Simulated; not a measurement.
K3Sb (Fm-3m, No. 225; cell taken from a computed entry), treated with PBEsol (plane waves, PAW).

Settings: plane-wave cutoff 520 eV, 8×8×8 k mesh, Fermi–Dirac smearing 0.01 eV, scalar-relativistic PAW data made under PBE.

Cell (relaxed with PBEsol):

```cif
data_K12Sb4
_chemical_formula_sum 'K12 Sb4'
_space_group_name_H-M_alt 'Fm-3m'
_space_group_IT_number 225
_space_group_name_Hall '-F 4 2 3'
_cell_length_a 8.38884
_cell_length_b 8.38884
_cell_length_c 8.38884
_cell_angle_alpha 90.000
_cell_angle_beta 90.000
_cell_angle_gamma 90.000
loop_
_atom_site_label
_atom_site_type_symbol
_atom_site_symmetry_multiplicity
_atom_site_Wyckoff_symbol
_atom_site_fract_x
_atom_site_fract_y
_atom_site_fract_z
_atom_site_occupancy
K1 K 4 b 0.50000 0.50000 0.50000 1
K2 K 8 c 0.25000 0.25000 0.25000 1
Sb1 Sb 4 a 0.00000 0.00000 0.00000 1
```
(The calculation used a cell of 4 atoms; values per cell refer to that cell.)

Problem. Give the computed band gap.

Solution. 
* **band gap**: 0.82 eV

Spin–orbit coupling is not included; with these elements it can move the gap by several tenths of an eV or more.

Computed values are for the static lattice.
